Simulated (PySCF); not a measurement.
Ranking problems on computed properties.

All species are isolated and taken at one optimised geometry, non-relativistic unless stated. Electronic properties by PySCF.

Dipoles, sizes and rotational constants follow the conformer. The torsions of the flexible species, by atom-mapped SMILES:
- `[CH2:1]=[CH:2][N:3]([CH3:4])[CH2:5][CH2:6][CH3:7]`: C1–C2–N3–C4 7°, C2–N3–C5–C6 -80°, N3–C5–C6–C7 179°
- `[CH2:1]=[CH:2][C:3](=[O:4])[CH2:5][CH2:6][C:7]([F:8])([F:9])[F:10]`: C1–C2–C3–O4 180°, C2–C3–C5–C6 180°, C3–C5–C6–C7 180°, C5–C6–C7–F8 59°
- `[CH3:1][CH2:2][NH:3][CH2:4][CH:5]1[CH2:6][CH2:7]1`: C1–C2–N3–C4 -177°, C2–N3–C4–C5 178°, N3–C4–C5–C6 -86°
- `[CH3:1][CH2:2][CH2:3][C@H:4]([CH3:5])[CH2:6][SH:7]`: C1–C2–C3–C4 -174°, C2–C3–C4–C5 -69°, C3–C4–C6–S7 -63°, H–S7–C6–C4 -62°

The conformers of `FC(F)OC1=CCNC1`, `C=C[C@@H]1CC(F)=C[C@@H]1C#N`, `FC(F)[C@@H]1CC[C@H](F)C1=S` and `CC1(C)CCCN1` aren't listed.

(1) Rank by smallest rotational constant, lowest first (GFN2-xTB).
A. `CCNCC1CC1`
B. `C=CN(C)CCC`
C. `CCC[C@H](C)CS`
D. `C=CC(=O)CCC(F)(F)F`
E. `C#C[C@H]1CC(=C\F)/C1=C/C`

(2) By how much do the two ends of that ranking differ?

(3) Rank by HOMO energy, highest first (PBE0/pcSseg-1 at GFN2-xTB geometries).
A. `C=CN(C)CCC` (C6H13N)
B. `FC(F)OC1=CCNC1` (C5H7F2NO)
C. `C1[C@H](C(=S)[C@H](C1)F)C(F)F` (C6H7F3S)
D. `C#C[C@H]1CC(=C\F)/C1=C/C` (C9H9F)
E. `CCC[C@H](C)CS` (C6H14S)
F. `O=CF` (CHFO)
G. `C1CC(C)(C)NC1` (C6H13N)
H. `C=C[C@@H]1CC(F)=C[C@@H]1C#N` (C8H8FN)

(4) Give the two extremes of that set in hartree.

(5) Rank by dipole moment, highest first (PBE0/pcSseg-1 at GFN2-xTB geometries).
A. `C=CC(=O)CCC(F)(F)F` (C6H7F3O)
B. `CCNCC1CC1` (C6H13N)
C. `O=CF` (CHFO)
D. `C#C[C@H]1CC(=C\F)/C1=C/C` (C9H9F)

(6) Rank by HOMO–LUMO gap, highest first (PBE0/pcSseg-1 at GFN2-xTB geometries).
A. `O=CF` (CHFO)
B. `C=CC(=O)CCC(F)(F)F` (C6H7F3O)
C. `CCNCC1CC1` (C6H13N)
D. `C=CN(C)CCC` (C6H13N)
E. `FC(F)[C@@H]1CC[C@H](F)C1=S` (C6H7F3S)
F. `FC(F)OC1=CCNC1` (C5H7F2NO)
G. `C1(C)(CCCN1)C` (C6H13N)
H. `C=C[C@@H]1CC(F)=C[C@@H]1C#N` (C8H8FN)

Results:

(1) D (0.558 GHz), E (0.659 GHz), C (0.844 GHz), A (0.999 GHz), B (1.226 GHz).

(2) By 0.668 GHz, between `C=CN(C)CCC` and `C=CC(=O)CCC(F)(F)F`.

(3) A (-5.49 eV), G (-6.09 eV), D (-6.39 eV), E (-6.71 eV), B (-6.85 eV), C (-7.00 eV), H (-7.72 eV), F (-9.52 eV).

(4) `O=CF` (formyl fluoride): -0.350 Eh; `C=CN(C)CCC`: -0.202 Eh.

(5) A (3.20 D), C (2.16 D), D (1.69 D), B (0.82 D).

(6) A (8.74 eV), C (7.87 eV), H (7.54 eV), G (7.41 eV), F (7.29 eV), D (6.76 eV), B (5.80 eV), E (4.06 eV).

Cost: 10 timed runs behind this (PBE0/pcSseg-1 NMR shielding; inputs of 4 to 21 atoms) took 2.1 to 77 s of wall time each (median 39 s), on one thread of Arm Neoverse N1 or Arm Neoverse V2 (where recorded). Some hosts were shared with other jobs.
